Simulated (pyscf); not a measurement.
Thermochemistry of product channels of HO–Si(F)(F)–F + trifluoromethyl (F–C•(F)–F) on the doublet surface, in kJ/mol, from ωB97M-D3(BJ)/def2-TZVP energies (ideal gas, 1 atm, RRHO with modes under 100 cm⁻¹ raised to 100, one conformer, R ln 2 for chiral ones without a mode under 150 cm⁻¹). PySCF, gas phase, ωB97X-D3(BJ)/def2-SVP geometries.

```
products                                   ΔE  ΔH(298 K)  ΔG(600 K)  ΔG(900 K)
-------------------------------------  ------  ---------  ---------  ---------
F–C(F)(F)–O–Si(F)(F)–F + H atom (H•)      ___      +31.3      +79.1      +99.4
F–C(F)(F)–Si(F)(F)–F + hydroxyl (OH•)  +206.8     +202.0     +224.6        ___
```

Task: What belongs in the gaps?

Result: 
- F–C(F)(F)–O–Si(F)(F)–F + H atom (H•), ΔE: +44.7
- F–C(F)(F)–Si(F)(F)–F + hydroxyl (OH•), ΔG(900 K): +233.9

These are energies of the channels, which say nothing of barriers. Left out: orbital degeneracy and the spin-orbit lowering of OH.
